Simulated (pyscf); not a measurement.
**Routes from `[CH2]=[CH][SH]` + `[H][H]`**

Candidate steps break at most two bonds and form at most two, except the multi-bond step, which breaks two and forms three: H₂ gives one H to carbon and one to sulfur, while the thiol's own H moves to the other carbon. Each was searched with GFN2-xTB (tblite) first. PySCF, gas phase, ωB97X-D3(BJ)/def2-SVP geometries. Energies: ωB97M-D3(BJ)/def2-TZVP, kJ/mol, from the separated reactants, singlet surface; ΔG‡ with ideal gas, 1 atm, RRHO with modes under 100 cm⁻¹ raised to 100, one conformer, R ln 2 for chiral ones without a mode under 150 cm⁻¹.

```tsv
products	type	ΔE‡	ΔE	ΔG‡ 298 K	ΔG‡ 900 K	ν‡ (cm⁻¹)
H₃C–CH₂–SH	multi-bond step	251.0	-159.4	284.7	360.0	1042i
H₂S + H₂C=CH₂	four-centre exchange	369.5	-59.4	396.5	461.8	2029i
```

Plain bond fissions and candidates not yet searched are not listed, and one of them may be faster. Each barrier is that of the saddle found; lower ones may exist. One closed-shell reference is unstable to symmetry breaking; treat the single-reference values with care.
